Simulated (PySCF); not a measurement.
Spectrum to structure. Method: PySCF, TDDFT CAM-B3LYP/def2-SVPD, vertical, gas phase, core orbitals frozen in the response. Geometries: GFN2-xTB, one conformer each.

```json
{"state": "S1", "E (eV)": "4.58", "f": "0.0008", "main configurations (H = HOMO, L = LUMO)": "H→L (98%)"}
{"state": "S2", "E (eV)": "6.30", "f": "0.0000", "main configurations (H = HOMO, L = LUMO)": "H-2→L (95%)"}
{"state": "S3", "E (eV)": "6.81", "f": "0.186", "main configurations (H = HOMO, L = LUMO)": "H-1→L (82%)"}
{"state": "S4", "E (eV)": "7.56", "f": "0.0076", "main configurations (H = HOMO, L = LUMO)": "H→L+1 (95%)"}
{"state": "S5", "E (eV)": "7.66", "f": "0.014", "main configurations (H = HOMO, L = LUMO)": "H-3→L (95%)"}
{"state": "S6", "E (eV)": "7.80", "f": "0.0005", "main configurations (H = HOMO, L = LUMO)": "H-1→L+1 (58%), H-1→L+3 (18%), H-1→L+2 (17%)"}
{"state": "S7", "E (eV)": "8.81", "f": "0.248", "main configurations (H = HOMO, L = LUMO)": "H-4→L (61%), H→L+3 (8%)"}
{"state": "S8", "E (eV)": "9.01", "f": "0.014", "main configurations (H = HOMO, L = LUMO)": "H→L+2 (66%), H→L+3 (25%)"}
```

Triplets computed (Tamm–Dancoff): 3.73, 4.30, 5.90 eV.

Task: Which structure fits?
A. `C=NC#N` (N-cyanomethanimine)
B. `C=C/C=C/C` (trans-1,3-pentadiene)
C. `[H]/N=C/C#N` (C-cyanomethanimine)

Result: C. Its S1 lies at 4.58 eV; the nearest of the others has S1 at 3.90 eV. S1 is HOMO→LUMO (98%). Löwdin shares by element: HOMO nitrogen 65% or more, carbon 16% or more, hydrogen 14%; LUMO nitrogen 50%, carbon 43%. At the same level the other candidates give, for their lowest levels:
- `C=NC#N`: 3.90 eV (f 0.001); 6.23 eV (f 0.160); 6.66 eV (f 0.002); 7.38 eV (f 0.009); 7.50 eV (f 0.184); T1 3.39 eV; HOMO -9.67, LUMO -1.40 eV
- `C=C/C=C/C`: 5.89 eV (f 0.831); 6.56 eV (f 0.001); 6.71 eV (f 0.001); 6.99 eV (f 0.016); 7.26 eV (f 0.001); T1 3.24 eV; HOMO -7.71, LUMO 0.52 eV

Timing: 3 timed runs behind this (TDDFT CAM-B3LYP/def2-SVPD; inputs of 6 to 13 atoms) took 4.7 to 16 s of wall time each, on one thread (processor not recorded).
